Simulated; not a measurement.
# A barrier at the coupled-cluster level

Start structure (C₂H₆O₂, closed shell), relaxed at PBE0-D4/def2-TZVP:

H1  (0.067, -1.091, -0.196)
C2  (1.015, -0.574, -0.341)
C3  (0.900, 0.883, -0.059)
H4  (1.837, 1.467, -0.166)
O5  (-0.113, 1.451, 0.266)
H6  (-1.655, 0.314, 0.367)
O7  (-2.220, -0.473, 0.327)
H8  (1.788, -1.001, 0.306)
H9  (1.369, -0.707, -1.369)
H10  (-2.987, -0.269, 0.864)
(Å)

The step: C₂H₄O (CC=O) + H₂O → C₂H₄O (C=CO) + H₂O; bonds formed: H1–O7, O5–H6; bonds broken: H1–C2, H6–O7. Basis: def2-TZVPP and def2-QZVPP; cores frozen in the correlated methods. Extrapolation: Hartree–Fock as exp(−7.88 √X), correlation as X^−2.97. Energies below are by CCSD(T) at an estimated basis limit (MP2 extrapolated from triple and quadruple zeta, plus CCSD(T) − MP2 in triple zeta).

What are the electronic barrier and the energy of the step, from the start structure to the end structure? (An estimate is asked for; the value comes from the calculation.)

By the calculation: Barrier 1.898 eV; step energy 0.385 eV (uphill); reverse barrier, their difference, 1.513 eV. Barrier and step energy count from the start structure, the reverse barrier from the end structure.

The saddle point: One imaginary mode of 1721i cm⁻¹.
| pair | start (Å) | saddle (Å) | end (Å) |
| --- | --- | --- | --- |
| H1–O7 | 2.43 | 1.21 | 0.96 |
| O5–H6 | 1.92 | 1.28 | 0.97 |
| H1–C2 | 1.09 | 1.46 | 4.01 |
| H6–O7 | 0.97 | 1.16 | 1.84 |

Zero-point energy (harmonic, PBE0-D4): ZPE is 2.175 eV at the start and 2.074 eV at the saddle, so the barrier goes from 1.898 to 1.798 eV.

No T1 diagnostic of these runs exceeds 0.017.

For scale, one of the runs: CCSD(T)/def2-TZVPP, 208 basis functions (an equivalent command: `dft run in.yaml --threads 4`). Time: 42 s of wall clock on 4 CPU threads; the host was shared. Peak host memory: 3.1 GiB.
